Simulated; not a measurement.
System: trifluoromethane, CHF₃, net charge 0, singlet state. 
Coordinates optimised at B3LYP-D3(BJ)/def2-TZVP:
```
C
F 1 1.3402
F 1 1.3402 2 108.50
F 1 1.3402 2 108.50 3 117.69
H 1 1.0903 2 110.43 4 121.16
```
Charge 0, spin multiplicity 1.

Quantity: vertical triplet-singlet gap (E(triplet) - E(singlet); each state is the SCF solution reached for its spin; the molecule has degenerate orbitals, so one determinant may break the symmetry), in kJ/mol. Correlated levels leave the core frozen unless marked. UHF or UKS for open shells. Spin-orbit coupling is left out. No relativistic terms. Basis-set limits of correlation are two-point, X^-3; Hartree-Fock from the larger set. The bracket is a focal-point correction in the basis named.

| level | program | vertical triplet-singlet gap (kJ/mol) |
|---|---|---|
| HF/aug-cc-pVDZ | unnamed code | 1070.0 |

Problem. Predict the RI-MP2/CBS(aug-cc-pVTZ,aug-cc-pVQZ)+[CCSD(T)-MP2]/aug-cc-pVTZ result.

Solution. 1204.3 kJ/mol, so HF/aug-cc-pVDZ differs from it by -134.3 kJ/mol.
